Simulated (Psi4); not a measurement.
# Si2H5Cl (SMILES [SiH3][SiH2]Cl): CCSD/cc-pVDZ

What is the energy change on altering one bond length of Si2H5Cl at CCSD/cc-pVDZ? 

Program for the calculation: Psi4 1.11.

## Step 1: The molecule

Si2H5Cl has 8 atoms, charge 0, and is taken as a singlet. SMILES: `[SiH3][SiH2]Cl`. The coordinates come from a PBE0-D4/def2-TZVP relaxation.

Bond lengths: Si1–Si2 2.338 Å, Si2–Cl3 2.065 Å, Si1–H4 1.488 Å, Si1–H5 1.486 Å, Si1–H6 1.486 Å, Si2–H7 1.485 Å, Si2–H8 1.485 Å. Some angles: Si1–Si2–Cl3 108.7°, Si1–Si2–H7 111.9°, Si1–Si2–H8 111.8°, Cl3–Si2–H7 107.7°, Cl3–Si2–H8 107.7°, Si2–Si1–H4 109.6°, Si2–Si1–H5 109.6°, Si2–Si1–H6 109.6°, H7–Si2–H8 108.8°, H4–Si1–H5 109.3°.

## Step 2: The energy at CCSD/cc-pVDZ

Input file clh5si2.in:

```
memory 2200 mb

molecule m {
  0 1
  Si    -0.706500     0.881800    -0.390300
  Si     0.573400    -0.938800     0.325900
  Cl     2.431600    -0.252900     0.908000
  H     -2.053000     0.410100    -0.813000
  H     -0.034300     1.540700    -1.540000
  H     -0.854500     1.855700     0.722100
  H     -0.041800    -1.622800     1.491400
  H      0.777200    -1.930900    -0.759900
  symmetry c1
}

set {
  basis           cc-pVDZ
  puream          true
  e_convergence   1e-09
  d_convergence   1e-08
  scf_type        pk
  num_frozen_docc 15
}

E, wfn = energy('ccsd', return_wfn=True)
```

The run is started by

```console
psi4 -n 1 clh5si2.in clh5si2.out
```

clh5si2.out, shortened:

```text
[...]
  Running in c1 symmetry.
[...]
  Nuclear repulsion =  191.508261788930213
[...]
  Multiplicity = 1
[...]
  Nalpha       = 25
  Nbeta        = 25
[...]
    Number of basis functions: 79
[...]
   @RHF iter   1: -1040.27656808820666   -5.10498e-01   2.19398e-03 DIIS/ADIIS
[...]
   @RHF iter  10: -1040.31676903309381   -1.18234e-11   8.47796e-09 DIIS
[...]
    Orbital Energies [Eh]
    ---------------------
    Doubly Occupied:
       1A   -104.821955     2A    -68.824977     3A    -68.787656
       4A    -10.550971     5A     -8.018031     6A     -8.015463
       7A     -8.015461     8A     -6.172479     9A     -6.139376
      10A     -4.279232    11A     -4.277585    12A     -4.277452
      13A     -4.245118    14A     -4.245074    15A     -4.245067
      16A     -1.096800    17A     -0.764321    18A     -0.685805
      19A     -0.532221    20A     -0.530562    21A     -0.494931
      22A     -0.490245    23A     -0.486452    24A     -0.447446
      25A     -0.402600
[...]
  @RHF Final Energy: -1040.31676903309381
   => Energetics <=
    Nuclear Repulsion Energy =            191.5082617889302128
    One-Electron Energy =               -1821.9555023130192239
    Two-Electron Energy =                 590.1304714909952054
    Total Energy =                      -1040.3167690330938058
[...]
 Multipole Moments:
 ------------------------------------------------------------------------------------
     Multipole            Electronic (a.u.)      Nuclear  (a.u.)        Total (a.u.)
 ------------------------------------------------------------------------------------
 L = 1.  Multiply by 2.5417464519 to convert [e a0] to [Debye]
 Dipole X            :          6.8096595           -7.4416977           -0.6320382
 Dipole Y            :         -0.9959054            0.8721677           -0.1237377
 Dipole Z            :          2.6180656           -2.8305720           -0.2125064
 Magnitude           :                                                    0.6781905
[...]
      * MP2 total energy                      = -1040.654517694301830
[...]
      * CCSD total energy                     = -1040.710131191678101
[...]
```

Wall time 26 s (1 thread of AMD EPYC 7R43 (Zen 3), shared host); peak memory 0.43 GiB.

## Step 3: The distorted shape, same level

Input file clh5si2.json:

```json
{
 "schema_name": "qcschema_input",
 "schema_version": 1,
 "molecule": {
  "schema_name": "qcschema_molecule",
  "schema_version": 2,
  "symbols": ["Si", "Si", "Cl", "H", "H", "H", "H", "H"],
  "geometry": [-1.16067168, 1.86028608, -1.0680014, 1.25798879, -1.5801493, 0.28542045, 4.76947788, -0.28398615, 1.38543003, -3.7051879, 0.96890227, -1.86678863, 0.10960223, 3.10542662, -3.24061952, -1.44035114, 3.70069035, 1.03412994, -0.07899055, -3.06664756, 2.81833754, 1.64311498, -3.45494659, -1.76644417],
  "molecular_charge": 0,
  "molecular_multiplicity": 1,
  "fix_symmetry": "c1"
 },
 "driver": "energy",
 "model": {
  "method": "ccsd",
  "basis": "cc-pVDZ"
 },
 "keywords": {
  "reference": "rhf",
  "puream": true,
  "e_convergence": 1e-09,
  "d_convergence": 1e-08,
  "scf_type": "pk",
  "num_frozen_docc": 15
 }
}
```

The run is started by

```console
psi4 --qcschema clh5si2.json -n 1 --memory 2200MB
```

stdout, shortened:

```text
[...]
  Running in c1 symmetry.
[...]
  Nuclear repulsion =  190.542387099700193
[...]
  Multiplicity = 1
[...]
  Nalpha       = 25
  Nbeta        = 25
[...]
    Number of basis functions: 79
[...]
   @RHF iter   1: -1040.26289294389585   -5.74916e-01   2.20082e-03 ADIIS/DIIS
[...]
   @RHF iter  10: -1040.30346942647179   -8.86757e-12   8.72739e-09 DIIS
[...]
    Orbital Energies [Eh]
    ---------------------
    Doubly Occupied:
       1A   -104.825485     2A    -68.840926     3A    -68.790975
       4A    -10.554413     5A     -8.021471     6A     -8.018882
       7A     -8.018871     8A     -6.184286     9A     -6.142552
      10A     -4.291267    11A     -4.289546    12A     -4.289023
      13A     -4.248299    14A     -4.248261    15A     -4.248226
      16A     -1.099632    17A     -0.762448    18A     -0.678124
      19A     -0.534026    20A     -0.516634    21A     -0.496642
      22A     -0.490721    23A     -0.488032    24A     -0.440078
      25A     -0.402182
[...]
  @RHF Final Energy: -1040.30346942647179
   => Energetics <=
    Nuclear Repulsion Energy =            190.5423870997001927
    One-Electron Energy =               -1819.8497058409079727
    Two-Electron Energy =                 589.0038493147360441
    Total Energy =                      -1040.3034694264717928
[...]
 Multipole Moments:
 ------------------------------------------------------------------------------------
     Multipole            Electronic (a.u.)      Nuclear  (a.u.)        Total (a.u.)
 ------------------------------------------------------------------------------------
 L = 1.  Multiply by 2.5417464519 to convert [e a0] to [Debye]
 Dipole X            :          6.9496427           -7.5245266           -0.5748839
 Dipole Y            :         -0.8109207            0.7800758           -0.0308448
 Dipole Z            :          2.3449779           -2.6736513           -0.3286734
 Magnitude           :                                                    0.6629247
[...]
      * MP2 total energy                      = -1040.642145487138350
[...]
      * CCSD total energy                     = -1040.698376711162382
[...]
```

The result, in JSON:

```text
{
 "driver": "energy",
 "model": {
  "method": "ccsd",
  "basis": "cc-pVDZ"
 },
 "success": true,
 "return_result": -1040.6983767111624,
 "properties": {
  "calcinfo_nbasis": 79,
  "calcinfo_nmo": 79,
  "calcinfo_nalpha": 25,
  "calcinfo_nbeta": 25,
  "calcinfo_natom": 8,
  "nuclear_repulsion_energy": 190.5423870997002,
  "return_energy": -1040.6983767111624,
  "scf_one_electron_energy": -1819.849705840908,
  "scf_two_electron_energy": 589.003849314736,
  "scf_dipole_moment": [-0.5748839382649775, -0.030844847646977924, -0.328673376420078],
  "scf_total_energy": -1040.3034694264718,
  "scf_iterations": 10,
  "mp2_same_spin_correlation_energy": -0.06774212523548861,
  "mp2_opposite_spin_correlation_energy": -0.27093393542991495,
  "mp2_singles_energy": -5.8067514054427395e-28,
  "mp2_doubles_energy": -0.33867606066540357,
  "mp2_correlation_energy": -0.33867606066540357,
  "mp2_total_energy": -1040.6421454871384,
  "ccsd_same_spin_correlation_energy": -0.0678602104786678,
  "ccsd_opposite_spin_correlation_energy": -0.3270470742108094,
  "ccsd_singles_energy": 0.0,
  "ccsd_doubles_energy": -0.3949072846894772,
  "ccsd_correlation_energy": -0.3949072846894771,
  "ccsd_total_energy": -1040.6983767111624,
  "ccsd_iterations": 16
 }
}
```

Run time: 27 s. Hardware: 1 thread of AMD EPYC 7R43 (Zen 3), shared host; peak memory 0.43 GiB.

## Step 4: Outcome

At CCSD/cc-pVDZ, 15 core orbitals frozen:

| quantity | value |
| --- | --- |
| first shape: total energy | -1040.71013 Eh |
| first shape: HOMO energy (Hartree–Fock orbitals) | -10.96 eV |
| first shape: LUMO energy (Hartree–Fock orbitals) | 3.02 eV |
| first shape: HOMO–LUMO gap (Hartree–Fock orbitals) | 13.98 eV |
| first shape: correlation energy (15 core orbitals frozen) | -393.4 mEh |
| first shape: T1 diagnostic | 0.011 |
| distorted shape: total energy | -1040.69838 Eh |
| distorted shape: HOMO energy (Hartree–Fock orbitals) | -10.94 eV |
| distorted shape: LUMO energy (Hartree–Fock orbitals) | 2.97 eV |
| distorted shape: HOMO–LUMO gap (Hartree–Fock orbitals) | 13.92 eV |
| distorted shape: correlation energy (15 core orbitals frozen) | -394.9 mEh |
| distorted shape: T1 diagnostic | 0.011 |
| energy change with the Si2–H7 bond stretched from 1.485 to 1.708 Å | 0.320 eV |

With the Si2–H7 bond stretched from 1.485 to 1.708 Å the energy rises by 0.32 eV (7.4 kcal/mol). The first shape isn't relaxed at this level, so the change isn't measured from a minimum.
